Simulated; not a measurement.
C₃H₂O, SMILES C#CC=O: vertical energies of changing the electron count, run with an electronic-structure code through its Python package.

The script, `ip_c3h2o.py`:
```python
import dft as az
from rdkit import Chem
from rdkit.Chem import AllChem


def energy(molecule, charge=0, unpaired=0):
    calc = molecule.calculation().basis(gaussian='def2-SVP').functional('hf')
    if charge:
        calc = calc.charge(charge)
    if unpaired:
        calc = calc.spin('collinear', total=unpaired)
    report = calc.run(threads=1, pin='off').report
    if report['published_state_doubts']:
        print('  doubts:', report['published_state_doubts'])
    return report['free_energy_ev']


def main() -> None:
    rd = Chem.AddHs(Chem.MolFromSmiles('C#CC=O'))
    AllChem.EmbedMolecule(rd, randomSeed=488)
    AllChem.UFFOptimizeMolecule(rd)
    system = az.Crystal.molecule()
    for atom, xyz in zip(rd.GetAtoms(), rd.GetConformer().GetPositions()):
        system = system.atom(atom.GetSymbol(), xyz.round(5).tolist())

    parent = energy(system, 0, 0)
    cation = energy(system, 1, 1)
    print(f'E(N)   = {parent:.5f} eV')
    print(f'E(N-1) = {cation:.5f} eV  (1 unpaired)')
    print(f'vertical ionisation energy {cation - parent:.3f} eV')


if __name__ == '__main__':
    main()
```

What does it cost to change the electron count at this fixed geometry?

At this unrelaxed geometry removing an electron costs 8.97 eV.

What the script printed:

```console
$ python ip_c3h2o.py
E(N)   = -5153.43331 eV
E(N-1) = -5144.46227 eV  (1 unpaired)
vertical ionisation energy 8.971 eV
```

Total energies depend on the basis set; only differences at equal settings carry meaning. The geometry is a force-field or estimated start, not a minimum of this method, and the basis set is short of its limit. All parts are taken at fixed geometry, without zero-point energy. At an unrelaxed start these energies can be a whole eV from those at the minimum, and a small affinity can change sign. The expectation value of S² is noticeably off S(S+1) in at least one run, so that state is spin-contaminated. Hartree-Fock leaves correlation out, so bond, atomisation and ionisation energies come out well too low. Run time: 4 s on 1 thread of AMD EPYC 9B14 (Zen 4), on a shared host, peak memory 0.26 GiB.
